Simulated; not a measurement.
Input (r2SCAN/def2-TZVP):

Input:
```yaml
crystal:
  periodic: [false, false, false]
  atoms:
    - {symbol: C, position_ang: [-0.00121882, -0.00583875, 0.66227812]}
    - {symbol: C, position_ang: [0.00121882, 0.00583875, -0.66227812]}
    - {symbol: H, position_ang: [0.01665750, 0.91035156, 1.24013365]}
    - {symbol: H, position_ang: [-0.02119201, -0.93207417, 1.22382087]}
    - {symbol: H, position_ang: [0.02119201, 0.93207417, -1.22382087]}
    - {symbol: H, position_ang: [-0.01665750, -0.91035156, -1.24013365]}
basis:
  gaussian:
    orbitals: def2-TZVP
hamiltonian:
  xc: {name: r2SCAN}
relax: {f_tol: 0.003, max_steps: 100}
```

End of the output:

```
mean field evaluation 16: about -2137.7698 eV, gradient 4.3e-1 eV
mean field -2137.75145976 eV, -78.5609171262 hartree, gradient 9.8e-6 eV, S^2 0.000000; 0 other end points of the search recorded, 0 dependent functions left out
the calculation of the forces begins
reference -2137.75146850 eV, -78.5609174474 hartree; 8, 8 occupied and 78, 78 virtual orbitals, 536 factors
relax step   2: F+E_penalty+E_count = -2137.75145976 eV  Δ(F+E_penalty+E_count) = -1.901e-4 eV  max|allowed force component| = 1.418e-2 eV/Å  Δτ_max = 0.0013 Å  (31 SCF iters, accepted)
these checks for a lower state are left out or cut short: starts, cluster_reference, orbital_swaps, neighbouring_geometries, increment
integrals: 0.02 GiB planned
536 factors; their error is unknown
mean field: 0.18 GiB planned
mean field -2137.75147740 eV, -78.5609177743 hartree, gradient 9.9e-6 eV, S^2 0.000000; 0 other end points of the search recorded, 0 dependent functions left out
the calculation of the forces begins
reference -2137.75148614 eV, -78.5609180956 hartree; 8, 8 occupied and 78, 78 virtual orbitals, 536 factors
relax step   3: F+E_penalty+E_count = -2137.75147740 eV  Δ(F+E_penalty+E_count) = -1.764e-5 eV  max|allowed force component| = 3.447e-3 eV/Å  Δτ_max = 0.0006 Å  (30 SCF iters, accepted)
these checks for a lower state are left out or cut short: starts, cluster_reference, orbital_swaps, neighbouring_geometries, increment
integrals: 0.02 GiB planned
536 factors; their error is unknown
mean field: 0.18 GiB planned
mean field evaluation 32: about -2137.7698 eV, gradient 4.3e-1 eV
mean field -2137.75147737 eV, -78.5609177732 hartree, gradient 1.2e-5 eV, S^2 0.000000; 0 other end points of the search recorded, 0 dependent functions left out
the calculation of the forces begins
reference -2137.75148611 eV, -78.5609180944 hartree; 8, 8 occupied and 78, 78 virtual orbitals, 536 factors
relax step   4: F+E_penalty+E_count = -2137.75147737 eV  Δ(F+E_penalty+E_count) = +3.021e-8 eV  max|allowed force component| = 6.402e-3 eV/Å  Δτ_max = 0.0002 Å  (30 SCF iters, rejected (line search))
these checks for a lower state are left out or cut short: starts, cluster_reference, orbital_swaps, neighbouring_geometries, increment
integrals: 0.02 GiB planned
536 factors; their error is unknown
mean field: 0.18 GiB planned
mean field -2137.75147779 eV, -78.5609177889 hartree, gradient 9.9e-6 eV, S^2 0.000000; 0 other end points of the search recorded, 0 dependent functions left out
the calculation of the forces begins
reference -2137.75148653 eV, -78.5609181101 hartree; 8, 8 occupied and 78, 78 virtual orbitals, 536 factors
relax step   5: F+E_penalty+E_count = -2137.75147779 eV  Δ(F+E_penalty+E_count) = -3.969e-7 eV  max|allowed force component| = 6.031e-4 eV/Å  Δτ_max = 0.0001 Å  (31 SCF iters, accepted)
integrals: 0.02 GiB planned
536 factors; their error is unknown
mean field: 0.18 GiB planned
mean field evaluation 64: about -2137.7515 eV, gradient 5.3e-3 eV
mean field -2137.75147779 eV, -78.5609177889 hartree, gradient 9.9e-6 eV, S^2 0.000000; 1 other end points of the search recorded, 0 dependent functions left out
the calculation of the forces begins
reference -2137.75148653 eV, -78.5609181101 hartree; 8, 8 occupied and 78, 78 virtual orbitals, 536 factors
Total energy: -2137.75148653 eV, -78.5609181101 hartree
Atom 0 at    -0.001220    -0.005843     0.662740 Å, force    -0.000001    -0.000005     0.000603 eV/Å
Atom 1 at     0.001220     0.005843    -0.662740 Å, force     0.000001     0.000005    -0.000603 eV/Å
Atom 2 at     0.016697     0.912293     1.240282 Å, force     0.000000    -0.000007    -0.000248 eV/Å
Atom 3 at    -0.021232    -0.934018     1.223935 Å, force     0.000001     0.000012    -0.000248 eV/Å
Atom 4 at     0.021232     0.934018    -1.223935 Å, force    -0.000001    -0.000012     0.000248 eV/Å
Atom 5 at    -0.016697    -0.912293    -1.240282 Å, force    -0.000000     0.000007     0.000248 eV/Å
Dipole moment:    -0.000000    -0.000000    -0.000000 e Å
```
